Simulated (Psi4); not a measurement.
**UHSE06/def2-TZVPPD run of BH2 (boron dihydride)**

Aim: the vertical ionisation energy of BH2 (boron dihydride) at UHSE06/def2-TZVPPD, from 2 runs. 

Program for the calculation: Psi4 1.11.

1 further run of the same task is left out (set aside as unsound or not needed).

### 1 The molecule

BH2 has 3 atoms, charge 0, and is taken as a doublet. SMILES: `[BH2]`. The shape is that of a PBE0-D4/def2-TZVP optimisation.

Bond lengths: B1–H2 1.191 Å, B1–H3 1.191 Å. Angles: H2–B1–H3 129.4°.

### 2 Energy and gradient at UHSE06/def2-TZVPPD

bh2.xyz

```xyz
3
BH2
B      0.265070    -0.167660     0.129730
H      0.292070     1.014920     0.270850
H     -0.557150    -0.847260    -0.400590
```

job.py

```python
import psi4

psi4.set_memory('2200 MB')
psi4.set_num_threads(1)
psi4.set_output_file('output.dat', False)

with open('bh2.xyz') as f:
    atoms = ''.join(f.readlines()[2:])
m = psi4.geometry('0 2\n' + atoms + 'symmetry c1\nno_reorient\nno_com')

options = {'basis': 'def2-TZVPPD', 'reference': 'uks', 'puream': True, 'e_convergence': 1e-09, 'd_convergence': 1e-08, 'scf_type': 'pk', 'dft_radial_points': 99, 'dft_spherical_points': 590, 'maxiter': 100}
psi4.set_options(options)

e_tot, wfn = psi4.gradient("hse06", molecule=m, return_wfn=True)
print('gradient / Eh bohr^-1')
print(e_tot.np.round(6))
print(f'energy = {wfn.energy():.10f} Eh')
```

On the command line:

```bash
$ python job.py
```

output.dat:

```text
[...]
  Running in c1 symmetry.
[...]
  Nuclear repulsion =    4.687773207578664
[...]
  Multiplicity = 2
[...]
  Nalpha       = 4
  Nbeta        = 3
[...]
    Number of basis functions: 71
[...]
   @UKS iter   1:   -25.86713389364394   -4.33650e-01   2.85942e-03 ADIIS/DIIS
[...]
   @UKS iter   9:   -25.89816664667586   -4.59366e-12   2.91664e-09 DIIS
[...]
   @S^2 Observed:                7.519996316E-01
[...]
    Orbital Energies [Eh]
    ---------------------
    Alpha Occupied:
       1A     -6.818960     2A     -0.509484     3A     -0.375281
       4A     -0.212019
    Alpha Virtual:
       5A     -0.099672     6A      0.005879     7A      0.070735
       8A      0.076627     9A      0.090732    10A      0.091778
      11A      0.108079    12A      0.114392    13A      0.117288
      14A      0.140285    15A      0.178217    16A      0.216422
      17A      0.243016    18A      0.271163    19A      0.283071
      20A      0.289317    21A      0.297494    22A      0.362464
      23A      0.372364    24A      0.469913    25A      0.502139
[...]
  @UKS Final Energy:   -25.89816664667586
   => Energetics <=
    Nuclear Repulsion Energy =              4.6877732075786636
    One-Electron Energy =                 -42.9489396320919639
    Two-Electron Energy =                  16.0179622373242765
    DFT Exchange-Correlation Energy =      -3.6549624594868417
    Empirical Dispersion Energy =           0.0000000000000000
    VV10 Nonlocal Energy =                  0.0000000000000000
    Total Energy =                        -25.8981666466758647
[...]
 Multipole Moments:
 ------------------------------------------------------------------------------------
     Multipole            Electronic (a.u.)      Nuclear  (a.u.)        Total (a.u.)
 ------------------------------------------------------------------------------------
 L = 1.  Multiply by 2.5417464519 to convert [e a0] to [Debye]
 Dipole X            :         -2.1547314            2.0036199           -0.1511115
 Dipole Y            :          1.3629051           -1.2673259            0.0955792
 Dipole Z            :         -1.0545554            0.9805978           -0.0739576
 Magnitude           :                                                    0.1934937
[...]
  -Total Gradient:
     Atom            X                  Y                   Z
    ------   -----------------  -----------------  -----------------
       1        0.000437558821    -0.000276383253     0.000214192099
       2       -0.000054908612     0.000500185052     0.000022752338
       3       -0.000384654186    -0.000222534263    -0.000237925230
[...]
```

The script printed:

```text
gradient / Eh bohr^-1
[[ 4.38e-04 -2.76e-04  2.14e-04]
 [-5.50e-05  5.00e-04  2.30e-05]
 [-3.85e-04 -2.23e-04 -2.38e-04]]
energy = -25.8981666467 Eh
```

Run time: 53 s. Hardware: 1 thread of Intel Xeon at 2.50GHz (Skylake/Cascade Lake), shared host; peak memory 0.63 GiB.

### 3 The singlet cation: a single-point energy at HSE06/def2-TZVPPD

bh2.in

```
memory 2200 mb

molecule {
  1 1
  B      0.50090970    -0.31683148     0.24515417
  H      0.55193231     1.91792084     0.51183232
  H     -1.05286091    -1.60108936    -0.75700539
  units au
  symmetry c1
}

set basis def2-TZVPPD
set reference rks
set puream true
set e_convergence 1e-09
set d_convergence 1e-08
set scf_type pk
set dft_radial_points 99
set dft_spherical_points 590

e_tot, wfn = energy('hse06', return_wfn=True)
```

On the command line:

```bash
$ psi4 -n 1 bh2.in bh2.out
```

bh2.out:

```text
[...]
  Running in c1 symmetry.
[...]
  Nuclear repulsion =    4.687773208716163
[...]
  Multiplicity = 1
[...]
  Nalpha       = 3
  Nbeta        = 3
[...]
    Number of basis functions: 71
[...]
   @RKS iter   1:   -25.54638106543428   -1.12897e-01   1.81667e-03 ADIIS/DIIS
[...]
   @RKS iter   7:   -25.55973707874286   -7.37543e-11   5.42420e-09 DIIS
[...]
    Orbital Energies [Eh]
    ---------------------
    Doubly Occupied:
       1A     -7.246761     2A     -0.834291     3A     -0.708255
    Virtual:
       4A     -0.454542     5A     -0.412073     6A     -0.171739
       7A     -0.134581     8A     -0.126573     9A     -0.105348
      10A     -0.082973    11A     -0.077812    12A     -0.067503
      13A     -0.060578    14A     -0.058758    15A      0.004160
      16A      0.029011    17A      0.043613    18A      0.087395
      19A      0.095328    20A      0.104410    21A      0.106330
      22A      0.152350    23A      0.169121    24A      0.241475
      25A      0.261997    26A      0.263775    27A      0.289764
[...]
  @RKS Final Energy:   -25.55973707874286
   => Energetics <=
    Nuclear Repulsion Energy =              4.6877732087161625
    One-Electron Energy =                 -40.4341766820019188
    Two-Electron Energy =                  13.6035527245398473
    DFT Exchange-Correlation Energy =      -3.4168863299969487
    Empirical Dispersion Energy =           0.0000000000000000
    VV10 Nonlocal Energy =                  0.0000000000000000
    Total Energy =                        -25.5597370787428559
[...]
 Multipole Moments:
 ------------------------------------------------------------------------------------
     Multipole            Electronic (a.u.)      Nuclear  (a.u.)        Total (a.u.)
 ------------------------------------------------------------------------------------
 L = 1.  Multiply by 2.5417464519 to convert [e a0] to [Debye]
 Dipole X            :          0.9637290           -0.7658046            0.1979244
 Dipole Y            :         -0.5506479            0.4375592           -0.1130887
 Dipole Z            :         -0.0000000            0.0000000           -0.0000000
 Magnitude           :                                                    0.2279542
[...]
```

Wall time 26 s (1 thread of Intel Xeon at 2.50GHz (Skylake/Cascade Lake), shared host); peak memory 0.63 GiB.

### 4 Results

At UHSE06/def2-TZVPPD:

```
                                          quantity         value
                         doublet BH2: total energy  -25.89817 Eh
                        doublet BH2: dipole moment        0.49 D
   doublet BH2: HOMO energy (highest over α and β)      -5.77 eV
    doublet BH2: LUMO energy (lowest over α and β)      -2.71 eV
                                 doublet BH2: ⟨S²⟩         0.752
             doublet BH2: largest force on an atom    0.029 eV/Å
                      singlet cation: total energy  -25.55974 Eh
                       singlet cation: HOMO energy     -19.27 eV
                       singlet cation: LUMO energy     -12.37 eV
                     singlet cation: HOMO–LUMO gap       6.90 eV
vertical ionisation energy (to the singlet cation)      9.209 eV
```

In words: The vertical ionisation energy comes to 9.21 eV (212 kcal/mol). 
